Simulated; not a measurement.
`CNC(F)(F)F` and `FC(F)(F)F` differ in one atom or group.

PBE0-D4/def2-TZVP geometries, multiplicity 1.

| property | `CNC(F)(F)F` |
| --- | --- |
| HOMO–LUMO gap (PBE/def2-TZVPP) / eV | 6.66 |
| HOMO energy (PBE0/def2-TZVPP) / eV | -8.02 |
| ideal-gas entropy at 298 K and 1 bar (rigid rotor, harmonic PBE0-D4/def2-TZVP) / J/(mol·K) | 324 |
| HOMO energy (B3LYP/def2-TZVPP) / eV | -7.79 |
| LUMO energy (PBE0/def2-TZVPP) / eV | 1.06 |
| HOMO energy (PBE/def2-TZVPP) / eV | -6.44 |

**Question.** What does the change do to each property? (Estimate.)

**Answer.** Computed: 
```
                                                                                  property  `FC(F)(F)F`  shift
                                                       HOMO–LUMO gap (PBE/def2-TZVPP) / eV        12.06   5.40
                                                        HOMO energy (PBE0/def2-TZVPP) / eV       -12.61  -4.59
ideal-gas entropy at 298 K and 1 bar (rigid rotor, harmonic PBE0-D4/def2-TZVP) / J/(mol·K)          261    -63
                                                       HOMO energy (B3LYP/def2-TZVPP) / eV       -12.29  -4.50
                                                        LUMO energy (PBE0/def2-TZVPP) / eV         2.76   1.70
                                                         HOMO energy (PBE/def2-TZVPP) / eV       -10.32  -3.88
```

With PBE0 the HOMO falls by 4.59 eV and the LUMO rises by 1.70 eV, so the gap widens by about 6.29 eV. PBE moves the HOMO by -3.88 eV and ωB97M-V by -4.73 eV. The zero-point energy changes by -138.8 kJ/mol with -15 modes.

B3LYP here is the variant with VWN-RPA as its local correlation; programs differ in this.

Positive LUMOs are unbound, so they and the gaps depend on the basis.

Wall times of runs on species here (5 to 10 atoms): PBE0-D4/def2-TZVPP single point (2 runs), 2 to 4.1 s each; B97M-V/def2-TZVPP single point (2 runs), 3.4 to 7 s each; wB97M-V/def2-TZVPP single point (2 runs), 6.5 to 11 s each; PBE0-D4/def2-TZVP relaxation (2 runs), 15 to 40 s each; PBE0-D4/def2-TZVP vibrational analysis (2 runs), 22 s to 2.9 min each. They ran on 2 to 4 threads of Intel Xeon Platinum 8259CL (where recorded). Some hosts were shared, and the program was a development build.
